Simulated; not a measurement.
A made-up structure of C$_{3}$H$_{5}$O (charge +1), closed shell:

```csv
atom,x (Å),y (Å),z (Å)
C1,-0.6854,0.6560,-0.3572
C2,0.6183,0.7776,-0.4846
O3,0.9570,-0.3632,0.3871
C4,-0.5659,-0.5647,0.4884
H5,-1.5313,1.2357,-0.6904
H6,1.4183,1.3773,-0.8914
H7,1.0078,1.7170,-0.1857
H8,-0.8267,-0.4993,1.5437
H9,-0.8282,-1.5254,0.0452
```

It is relaxed with PBE-D4/def2-SVP and then PBE0-D4/def2-TZVP. Atoms count as bonded within 1.22 times the sum of their covalent radii (H–H: 0.88 Å). The end point is not checked to be a true minimum.

Does its bonding change? (Judge from chemistry; the calculation decides.)

By the calculation: No: no bond forms or breaks.

Where it ends: The first stage lowers the energy by 2.27 eV in 9 steps. It ends as C₃H₅O ([CH]1[CH2][O][CH2]1), total charge +1:
C1  (-0.700, 0.686, -0.321)
C2  (0.724, 0.912, -0.301)
O3  (0.958, -0.264, 0.456)
C4  (-0.439, -0.506, 0.449)
H5  (-1.573, 1.186, -0.730)
H6  (1.213, 0.929, -1.295)
H7  (1.032, 1.851, 0.200)
H8  (-0.911, -0.536, 1.450)
H9  (-0.740, -1.447, -0.053)
(Å)

Labels in which every atom is bracketed show which atoms are joined, not bond orders.

For scale, one of the runs: PBE0-D4/def2-TZVP relaxation, 154 basis functions, launched by `dft run in.yaml --threads 2 --pin off --events-out ev --progress --plain --max-ram 4352MiB`. The run took about 16 s on 2 CPU threads of an Arm Neoverse V2 (shared host).
